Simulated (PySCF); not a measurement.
# [BClH2]− (SMILES [BH2-]Cl) at RPA@PBE/STO-3G

What is the vertical doublet–quartet gap of [BClH2]− at RPA@PBE/STO-3G? The job is set up through a Python script.

The calculation is run with PySCF 2.14.0.

### 1 Starting point

[BClH2]− has 4 atoms, charge -1, and is taken as a doublet. SMILES: `[BH2-]Cl`. The shape comes from GFN2-xTB, which is rough for such elements, and wasn't checked as a minimum.

Bond lengths: B1–Cl2 1.923 Å, B1–H3 1.212 Å, B1–H4 1.212 Å. Angles: Cl2–B1–H3 107.8°, Cl2–B1–H4 107.8°, H3–B1–H4 115.8°.

### 2 The energy at RPA@PBE/STO-3G

The input, run.py:

```python
from pyscf import gto, dft
from pyscf.gw.urpa import URPA

system = gto.M(
    atom='''
B     -0.137459    -0.367212    -0.637348
Cl     2.627022     0.117843     1.671935
H     -1.821639    -1.422113     0.500078
H     -0.667943     1.671463    -1.534665
''',
    charge=-1,
    spin=1,
    verbose=3,
    unit='bohr',
    max_memory=1860,
    basis='sto-3g',
)

mf = dft.UKS(system, xc='pbe')
mf.conv_tol = 1e-10
mf.grids.level = 5
mf.kernel()
if not mf.converged:
    mf = mf.newton().run(mf.mo_coeff, mf.mo_occ)

rpa = URPA(mf, frozen=6)
rpa.kernel()
e_exx = mf.to_hf().energy_tot(mf.make_rdm1())
etot = e_exx + rpa.e_corr
print(f'total energy: {etot:.8f} hartree')
```

Command:

```console
$ OMP_NUM_THREADS=1 python run.py
```

Log:

```text
WARN: HOMO -0.0873041084771055 >= LUMO -0.0873041084771065

converged SCF energy = -480.554204839216  <S^2> = 0.75196159  2S+1 = 2.0019606
E(URPA) = -479.87737830469  E_corr = -0.0819859452530161  E_hf = -479.795392359437
total energy: -480.06508163 hartree
```

Run time: 2.9 s. Hardware: 1 thread of Arm Neoverse V2, shared host; peak memory 0.19 GiB.

### 3 The quartet

The input, calc.py:

```python
from pyscf import gto, dft
from pyscf.gw.urpa import URPA

mol = gto.M(
    atom='B -0.072740 -0.194320 -0.337270; Cl 1.390160 0.062360 0.884750; H -0.963970 -0.752550 0.264630; H -0.353460 0.884500 -0.812110',
    spin=3,
    verbose=4,
    max_memory=1860,
    charge=-1,
    basis='sto-3g',
)

calc0 = dft.UKS(mol)
calc0.xc = 'pbe'
calc0.grids.level = 5
calc0.conv_tol = 1e-10
calc0.kernel()
if not calc0.converged:
    calc0 = calc0.newton().run(calc0.mo_coeff, calc0.mo_occ)

rpa = URPA(calc0, frozen=6)
rpa.kernel()
e_exx = calc0.to_hf().energy_tot(calc0.make_rdm1())
etot = e_exx + rpa.e_corr
print('E = %.10f Eh' % etot)
```

Command:

```console
$ OMP_NUM_THREADS=1 python calc.py
```

Log:

```text
PySCF version 2.14.0

[INPUT] num. atoms = 4
[INPUT] num. electrons = 25
[INPUT] charge = -1
[INPUT] spin (= nelec alpha-beta = 2S) = 3
[INPUT] symmetry False subgroup None
[INPUT] Mole.unit = angstrom
[INPUT] Symbol           X                Y                Z      unit          X                Y                Z       unit  Magmom
[INPUT]  1 B     -0.072740000000  -0.194320000000  -0.337270000000 AA   -0.137458678301  -0.367211580525  -0.637347930032 Bohr   0.0
[INPUT]  2 Cl     1.390160000000   0.062360000000   0.884750000000 AA    2.627021669325   0.117843321128   1.671935188709 Bohr   0.0
[INPUT]  3 H     -0.963970000000  -0.752550000000   0.264630000000 AA   -1.821639292297  -1.422113395041   0.500078224344 Bohr   0.0
[INPUT]  4 H     -0.353460000000   0.884500000000  -0.812110000000 AA   -0.667942595989   1.671462757178  -1.534665483021 Bohr   0.0

[... 44 lines left out ...]
[... the frontier-level lines of each cycle are left out ...]
[... 11 lines left out ...]
[... 11 lines left out ...]
[... 11 lines left out ...]
[... 11 lines left out ...]
[... 5 lines left out ...]

cycle= 10 E= -480.15147071211  delta_E= -3.99e-10  |g|= 3.03e-06  |ddm|= 3.77e-05


cycle= 11 E= -480.151470712128  delta_E= -1.85e-11  |g|= 8.09e-07  |ddm|= 9.09e-06


Extra cycle  E= -480.151470712109  delta_E= 1.97e-11  |g|= 3.08e-06  |ddm|= 1.39e-05
converged SCF energy = -480.151470712109  <S^2> = 3.7508948  2S+1 = 4.0004474

******** <class 'pyscf.gw.urpa.URPA'> ********
nocc = (np.int64(8), np.int64(5)), nmo = (10, 10)
frozen orbitals 6
mem_avail = 1724.84  mem_blk = 0.00  auxlen = 138

******** <class 'pyscf.df.df.DF'> ********
auxbasis = auxmol.basis = {'H': 'def2-svp-ri', 'Cl': 'def2-svp-ri', 'B': 'def2-svp-ri'}
Lowest orbital energy difference: ( 2.0328e-01,  2.7015e-02)
E(URPA) = -479.456493391524  E_corr = -0.108710734843514  E_hf = -479.347782656681
E = -479.6445704426 Eh
```

Wall time 3.6 s (1 thread of Arm Neoverse V2, shared host); peak memory 0.19 GiB.

### 4 Summary of results

Level: RPA@PBE/STO-3G, 6 core orbitals frozen.

```
                                                            quantity          value
                                               doublet: total energy  -480.06508 Eh
doublet: HOMO energy (PBE Kohn–Sham orbitals) (highest over α and β)        7.37 eV
 doublet: LUMO energy (PBE Kohn–Sham orbitals) (lowest over α and β)       10.78 eV
                           doublet: RPA correlation energy (valence)      -82.0 mEh
                                                       doublet: ⟨S²⟩          0.752
                                               quartet: total energy  -479.64457 Eh
quartet: HOMO energy (PBE Kohn–Sham orbitals) (highest over α and β)       15.33 eV
                           quartet: RPA correlation energy (valence)     -108.7 mEh
                                                       quartet: ⟨S²⟩          3.751
                    vertical energy of the quartet above the doublet      11.443 eV
```

The quartet holds its last electron at positive energy: it is probably unbound, and the gap below is then set by the finite basis. At this shape the quartet lies 11.44 eV (264 kcal/mol) above the doublet. For an anion a state so high probably lies above electron detachment. The HOMO of this anion lies above zero, so its frontier levels hang on the basis. Mulliken charges (doublet) of the mean-field density run from -0.49 on Cl2 to -0.16 on H3; they depend strongly on the basis. The HOMO (doublet) lies at positive energy, 7.37 eV, as semi-local functionals often give for anions: the electron is unbound at this level or held by a compact basis; values depend on the basis. 
